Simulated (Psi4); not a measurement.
**QCISD/3-21G run of BH3S (SMILES BS)**

What is the energy change on altering one bond length of BH3S at QCISD/3-21G? 

The results are computed with Psi4 1.11.

**1. Starting point**

BH3S has 5 atoms, charge 0, and is taken as a singlet. As SMILES, `BS`. The coordinates come from a PBE0-D4/def2-TZVP relaxation. This is one conformer, not always the lowest.

Bond lengths: B1–S2 1.765 Å, B1–H3 1.192 Å, B1–H4 1.190 Å, S2–H5 1.344 Å. Angles: B1–S2–H5 99.2°, S2–B1–H3 115.8°, S2–B1–H4 121.4°, H3–B1–H4 122.7°.

**2. The energy at QCISD/3-21G**

File run.py:

```python
import psi4

psi4.set_memory('1600 MB')
psi4.set_num_threads(1)
psi4.set_output_file('run.log', False)

geom = psi4.geometry("""
B     -0.392100    -0.421000     0.088100
S      0.161700     1.236900    -0.154300
H     -1.562900    -0.556400     0.264200
H      0.367100    -1.337600     0.074200
H      1.476100     1.004400    -0.313600
""")

psi4.set_options({
    'basis': '3-21G',
    'reference': 'rhf',
    'scf_type': 'pk',
    'freeze_core': True,
})

energy_value = psi4.energy("qcisd", molecule=geom)
print(f'qcisd energy: {energy_value:.10f} Eh')
```

On the command line:

```console
python run.py
```

run.log, cut to the lines that bear on the results:

```text
[...]
  Running in c1 symmetry.
[...]
  Nuclear repulsion =   43.070548964180006
[...]
  Multiplicity = 1
[...]
  Nalpha       = 12
  Nbeta        = 12
[...]
    Number of basis functions: 28
[...]
   @RHF iter   1:  -421.81887654996171   -4.98849e-01   5.40031e-03 ADIIS/DIIS
[...]
   @RHF iter  10:  -421.84179880530473   -9.66338e-13   4.28665e-09 DIIS
[...]
    Orbital Energies [Eh]
    ---------------------
    Doubly Occupied:
       1A    -91.320640     2A     -8.925023     3A     -7.604472
       4A     -6.599921     5A     -6.597505     6A     -6.595443
       7A     -1.016934     8A     -0.696842     9A     -0.584841
      10A     -0.508115    11A     -0.451304    12A     -0.413762
[...]
  @RHF Final Energy:  -421.84179880530473
   => Energetics <=
    Nuclear Repulsion Energy =             43.0705489641800057
    One-Electron Energy =                -667.1950921535528778
    Two-Electron Energy =                 202.2827443840680814
    Total Energy =                       -421.8417988053047338
[...]
 Multipole Moments:
 ------------------------------------------------------------------------------------
     Multipole            Electronic (a.u.)      Nuclear  (a.u.)        Total (a.u.)
 ------------------------------------------------------------------------------------
 L = 1.  Multiply by 2.5417464519 to convert [e a0] to [Debye]
 Dipole X            :         -0.2089681            0.5944334            0.3854653
 Dipole Y            :          1.3769119           -1.7936679           -0.4167559
 Dipole Z            :         -0.1084704            0.0965434           -0.0119270
 Magnitude           :                                                    0.5678127
[...]
      * MP2 total energy:                   -421.955612077099
[...]
      * MP3 total energy:                   -421.972398567087
[...]
      * QCISD total energy:                 -421.980601293572
[...]
```

The script printed:

```text
qcisd energy: -421.9806012936 Eh
```

It took 1.2 s on 1 thread of Intel Xeon 6975P-C (Granite Rapids), shared host; peak memory 0.19 GiB.

**3. The distorted shape**

File job.json:

```json
{
 "schema_name": "qcschema_input",
 "schema_version": 1,
 "molecule": {
  "schema_name": "qcschema_molecule",
  "schema_version": 2,
  "symbols": ["B", "S", "H", "H", "H"],
  "geometry": [0.14410673, -0.69321957, 0.03336123, 1.19063706, 2.43975737, -0.42470839, -2.95345296, -1.05144362, 0.49926564, 1.57878681, -2.42534254, 0.00709403, 3.67449308, 2.00039605, -0.72574176],
  "molecular_charge": 0,
  "molecular_multiplicity": 1
 },
 "driver": "energy",
 "model": {
  "method": "qcisd",
  "basis": "3-21G"
 },
 "keywords": {
  "reference": "rhf",
  "scf_type": "pk",
  "freeze_core": true
 }
}
```

On the command line:

```console
psi4 --qcschema job.json -n 1 --memory 1600MB
```

stdout, cut to the lines that bear on the results:

```text
[...]
  Running in c1 symmetry.
[...]
  Nuclear repulsion =   41.930317301378700
[...]
  Multiplicity = 1
[...]
  Nalpha       = 12
  Nbeta        = 12
[...]
    Number of basis functions: 28
[...]
   @RHF iter   1:  -421.76076562571336   -5.82331e-01   5.60599e-03 DIIS/ADIIS
[...]
   @RHF iter  10:  -421.78442956079209   -6.25278e-13   2.98772e-09 DIIS
[...]
    Orbital Energies [Eh]
    ---------------------
    Doubly Occupied:
       1A    -91.330612     2A     -8.934959     3A     -7.650683
       4A     -6.609746     5A     -6.607377     6A     -6.605245
       7A     -1.026703     8A     -0.678434     9A     -0.592693
      10A     -0.467198    11A     -0.427776    12A     -0.421699
[...]
  @RHF Final Energy:  -421.78442956079209
   => Energetics <=
    Nuclear Repulsion Energy =             41.9303173013787003
    One-Electron Energy =                -664.7232454425547985
    Two-Electron Energy =                 201.0084985803839572
    Total Energy =                       -421.7844295607920913
[...]
 Multipole Moments:
 ------------------------------------------------------------------------------------
     Multipole            Electronic (a.u.)      Nuclear  (a.u.)        Total (a.u.)
 ------------------------------------------------------------------------------------
 L = 1.  Multiply by 2.5417464519 to convert [e a0] to [Debye]
 Dipole X            :          0.4654096            0.1747041            0.6401137
 Dipole Y            :          1.4908039           -1.8422081           -0.3514042
 Dipole Z            :         -0.2134852            0.1596751           -0.0538102
 Magnitude           :                                                    0.7322063
[...]
      * MP2 total energy:                   -421.903168469345
[...]
      * MP3 total energy:                   -421.921925314254
[...]
      * QCISD total energy:                 -421.932884548607
[...]
```

The result, in JSON:

```text
{
 "driver": "energy",
 "model": {
  "method": "qcisd",
  "basis": "3-21G"
 },
 "success": true,
 "return_result": -421.9328845486074,
 "properties": {
  "calcinfo_nbasis": 28,
  "calcinfo_nmo": 28,
  "calcinfo_nalpha": 12,
  "calcinfo_nbeta": 12,
  "calcinfo_natom": 5,
  "nuclear_repulsion_energy": 41.9303173013787,
  "return_energy": -421.9328845486074,
  "scf_one_electron_energy": -664.7232454425548,
  "scf_two_electron_energy": 201.00849858038396,
  "scf_dipole_moment": [0.6401137148020676, -0.3514042034235876, -0.05381016529825869],
  "scf_total_energy": -421.7844295607921,
  "scf_iterations": 10,
  "mp2_same_spin_correlation_energy": -0.02036160674683482,
  "mp2_opposite_spin_correlation_energy": -0.0983773018060133,
  "mp2_singles_energy": 0.0,
  "mp2_doubles_energy": -0.11873890855284812,
  "mp2_correlation_energy": -0.11873890855284812,
  "mp2_total_energy": -421.90316846934496
 }
}
```

Wall time 1.2 s (1 thread of Intel Xeon 6975P-C (Granite Rapids), shared host); peak memory 0.18 GiB.

**4. What came out**

At QCISD/3-21G, 6 core orbitals frozen:

```
                                                         quantity          value
                                        first shape: total energy  -421.98060 Eh
                 first shape: HOMO energy (Hartree–Fock orbitals)      -11.26 eV
                 first shape: LUMO energy (Hartree–Fock orbitals)        2.38 eV
               first shape: HOMO–LUMO gap (Hartree–Fock orbitals)       13.64 eV
         first shape: correlation energy (6 core orbitals frozen)     -138.8 mEh
                                       first shape: T1 diagnostic          0.020
                                    distorted shape: total energy  -421.93288 Eh
             distorted shape: HOMO energy (Hartree–Fock orbitals)      -11.47 eV
             distorted shape: LUMO energy (Hartree–Fock orbitals)        2.21 eV
           distorted shape: HOMO–LUMO gap (Hartree–Fock orbitals)       13.68 eV
     distorted shape: correlation energy (6 core orbitals frozen)     -148.5 mEh
                                   distorted shape: T1 diagnostic          0.021
energy change with the B1–H3 bond stretched from 1.192 to 1.668 Å       1.298 eV
```

With the B1–H3 bond stretched from 1.192 to 1.668 Å the energy rises by 1.30 eV (125 kJ/mol). The first shape isn't relaxed at this level, so the change isn't measured from a minimum. The T1 diagnostic (first shape) of 0.020 is above the customary mark for such species, so a single reference may not serve. The T1 diagnostic (distorted shape) of 0.021 is above the customary mark for such species, so a single reference may not serve.
